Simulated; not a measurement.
System: hcp Tc. Method: r²SCAN (PAW).

Run with plane-wave cutoff 600 eV, 30×30×16 k mesh (along the axes of the cell as run), Fermi–Dirac smearing of 0.054 eV width (chosen automatically by the program), no spin polarisation, scalar-relativistic PAW data made under PBE.

Computed at the level's own relaxed cell.

Elastic tensor (GPa, Voigt notation, ions relaxed):

```
  513.8   241.7   200.9     0.0     0.0     0.0
  241.7   513.8   200.9     0.0     0.0     0.0
  200.9   200.9   565.8     0.0     0.0     0.0
    0.0     0.0     0.0   140.4     0.0     0.0
    0.0     0.0     0.0     0.0   140.4     0.0
    0.0     0.0     0.0     0.0     0.0   136.0
```

**Question.** Work out the Voigt, Reuss and Hill averages of the bulk and shear moduli, Young's modulus and Poisson's ratio from the printed constants.

**Answer.** K_V = [C11 + C22 + C33 + 2(C12 + C13 + C23)]/9 = [1593.4 + 2 × 643.5]/9 = 320.0 GPa. G_V = [1593.4 − 643.5 + 3 × 416.8]/15 = 146.7 GPa. From the compliances S = C⁻¹, K_R = 320.0 and G_R = 145.0 GPa. Hill means: K = 320.0, G = 145.8 GPa. E = 9KG/(3K + G) = 380 GPa, ν = (3K − 2G)/(6K + 2G) = 0.30, K/G = 2.19.

Static lattice: no zero-point or thermal effects.
